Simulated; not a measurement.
What does this script print? It uses the program's Python interface.

`run_conformers.py`
```python
import dft as az
from rdkit import Chem
from rdkit.Chem import AllChem

BASIS_SET = "def2-SVP"
XC = "PBE0"

rd = Chem.AddHs(Chem.MolFromSmiles("C/C=C(/C)C=O"))
ids = list(AllChem.EmbedMultipleConfs(rd, numConfs=20, randomSeed=129, pruneRmsThresh=0.4))
field = [energy for _, energy in AllChem.MMFFOptimizeMoleculeConfs(rd)]
distinct = {round(e, 2): i for i, e in zip(ids, field)}
chosen = sorted(distinct.items())[:5]
found = []
for force_field, index in chosen:
    c5h8o = az.Crystal.molecule()
    for atom, xyz in zip(rd.GetAtoms(), rd.GetConformer(index).GetPositions()):
        c5h8o = c5h8o.atom(atom.GetSymbol(), xyz.round(5).tolist())
    calc = (
        c5h8o.calculation()
        .basis(gaussian=BASIS_SET)
        .functional(XC)
    )
    found.append(calc.run(threads=1).report["free_energy_ev"])
print("conformer   MMFF (kcal/mol)   this level (eV)")
for (force_field, index), e in zip(chosen, found):
    print(f"{index:9d} {force_field - chosen[0][0]:17.2f} {(e - min(found)):17.3f}")
```

Output of `python run_conformers.py`:
```text
conformer   MMFF (kcal/mol)   this level (eV)
        0              0.00             0.000
        1              4.36             0.130
```

The conformers keep their force-field geometries. Wall time of the script: 9.7 s on 1 thread of Arm Neoverse V1, with other jobs on the host, peak memory 0.35 GiB.
